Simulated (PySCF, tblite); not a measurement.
carbon dioxide and 2 × ammonia

A gas-phase complex of carbon dioxide and 2 × ammonia; neutral, singlet. The structure comes from a short search (6 tight-binding starts) and was relaxed by PBE0-D3(BJ)/def2-SVPD; another way of binding may lie lower. No frequency run checks that it is a minimum.

| part | name | SMILES | atoms | charge | multiplicity |
| --- | --- | --- | --- | --- | --- |
| 1 | carbon dioxide | O=C=O | 1–3 | 0 | 1 |
| 2 | ammonia | N | 4–7 | 0 | 1 |
| 3 | ammonia | N | 8–11 | 0 | 1 |

| atom | part | x (Å) | y (Å) | z (Å) |
| --- | --- | --- | --- | --- |
| O1 | 1 | 0.163 | 1.641 | 0.384 |
| C2 | 1 | -0.197 | 0.547 | 0.510 |
| O3 | 1 | -0.497 | -0.575 | 0.560 |
| N4 | 2 | -2.312 | -1.969 | 2.873 |
| H5 | 2 | -1.770 | -1.912 | 2.014 |
| H6 | 2 | -1.771 | -2.518 | 3.535 |
| H7 | 2 | -3.158 | -2.492 | 2.668 |
| N8 | 3 | -1.921 | 1.126 | 2.652 |
| H9 | 3 | -2.198 | 0.182 | 2.933 |
| H10 | 3 | -1.510 | 1.584 | 3.461 |
| H11 | 3 | -2.767 | 1.641 | 2.423 |

Contacts between parts, classed by geometry: H9···N4 2.154 Å (hydrogen bond, 158°); H5···O3 2.350 Å (hydrogen bond, 147°).

Interaction energies are complex less parts, with the parts frozen as they stand in it; counterpoise-corrected, in kcal/mol (PySCF).

(1) Give the interaction energy at each level run.

(2) What holds them together? Decompose the wB97M-D3(BJ)/def2-TZVPD energy: frozen parts, their antisymmetrised product, then relaxation.

(3) Are the pair energies additive?

The parts were also relaxed and run alone, at the levels used for the complex: shieldings by PBE0/pcSseg-2; core levels by delta-SCF with SCAN, pcX-2 on the ionised atom and pcseg-1 elsewhere, spin-free X2C.

(4) What does binding change?

Results:

(1) 
| level | interaction | superposition error removed |
| --- | --- | --- |
| wB97M-D3(BJ)/def2-TZVPD | -8.35 | -0.40 |
| PBE0-D3(BJ)/def2-TZVPD | -8.70 | -0.35 |
| RI-MP2/def2-TZVPD | -7.01 | -1.39 |

(2) electrostatic -15.4, Pauli repulsion +14.2, orbital relaxation -5.2, dispersion correction -2.4 kcal/mol, which sum to the value before the counterpoise correction; the Pauli term holds the exchange-correlation of the frozen density too. Of the attraction, 67 % is electrostatic, 23 % is orbital relaxation, 10 % is dispersion correction.

(3) The pairs sum to -7.62 kcal/mol (1–2 -1.1, 1–3 -3.4, 2–3 -3.1); the rest of -0.73 is a many-body strengthening.

(4) 
```
             property   alone  in the complex  change
       N8–H9 bond (Å)   1.016           1.024  +0.008
shielding of H9 (ppm)   31.49           27.75   -3.73
shielding of N4 (ppm)   262.5           254.8    -7.7
shielding of H5 (ppm)   31.49           30.46   -1.03
shielding of O3 (ppm)   212.7           201.6   -11.1
O3 1s core level (eV)  541.30          540.14   -1.17
N4 1s core level (eV)  405.54          405.49   -0.05
N8 1s core level (eV)  405.54          404.74   -0.80
```

Timing: 6 timed runs behind this (inputs of 11 atoms) took 7.9 to 99 s of wall time each (median 19 s), on one thread of Arm Neoverse V2. For example: PBE0/pcSseg-2 NMR shielding in PySCF, 27 s. The hosts were shared with other jobs.
